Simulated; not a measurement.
## TaNi: from a trial structure to a relaxed crystal

Method: DFT PBE, scalar-relativistic, plane waves, PAW. Cutoff 420 eV, Γ-centred k mesh, Gaussian smearing, no spin polarisation in the final step.

The start puts TaNi on the hexagonal BN structure type (P6_3/mmc, No. 194), with Ta in place of B, Ni in place of N, at a guessed volume.

```yaml
crystal:
  lattice:
    - [3.12950, 0.00000, 0.00000]
    - [-1.56475, 2.71023, 0.00000]
    - [0.00000, 0.00000, 8.32521]
  atoms:
    - { symbol: Ta, position: [0.33333, 0.66667, 0.25000] }
    - { symbol: Ta, position: [0.66667, 0.33333, 0.75000] }
    - { symbol: Ni, position: [0.33333, 0.66667, 0.75000] }
    - { symbol: Ni, position: [0.66667, 0.33333, 0.25000] }
```

Cell and atoms relax at zero pressure; the relaxation can't lower the symmetry of the start. After a coarse first stage the cell is made exact in the group found at 0.06 Å.

The zero of energy is the elements' standard structures at the same level; no fitted shifts are applied.

Task: Describe the relaxed structure.

Result: It keeps P6_3/mmc (No. 194), but not the shape of the type it started on. Conventional cell: a = 4.232 Å, c = 4.880 Å. Ta has 5 Ni at 2.44 Å; around Ni lie 5 Ta at 2.44 Å.

```cif
data_structure
_symmetry_space_group_name_H-M 'P6_3/mmc'
_symmetry_Int_Tables_number 194
_cell_length_a 4.2322
_cell_length_b 4.2322
_cell_length_c 4.8804
_cell_angle_alpha 90.000
_cell_angle_beta 90.000
_cell_angle_gamma 120.000
_cell_volume 75.70
loop_
_atom_site_label
_atom_site_type_symbol
_atom_site_symmetry_multiplicity
_atom_site_Wyckoff_symbol
_atom_site_fract_x
_atom_site_fract_y
_atom_site_fract_z
_atom_site_occupancy
Ta1 Ta 2 c 0.33333 0.66667 0.25000 1
Ni1 Ni 2 d 0.33333 0.66667 0.75000 1
```

Task: What are its volume, energy, density and gap?

Result: The volume per atom is 18.93 Å³. The density is 10.51 g/cm³ and the energy over the elements is 0.71 eV/atom. The gap on the 12×12×10 mesh is 0 eV (a metal).

The final run used a 12×12×10 mesh on its 4-atom cell and 0.10 eV smearing. For metals, differences of a few meV/atom aren't resolved. Spin–orbit coupling is left out. Symmetry constrained the relaxation, so the result can be a saddle point. The steps took roughly 80 core-seconds in all.

Cost: 4 runs of about 1.3 core-minutes in all, on Intel Xeon 6975P-C (Granite Rapids) (shared hosts).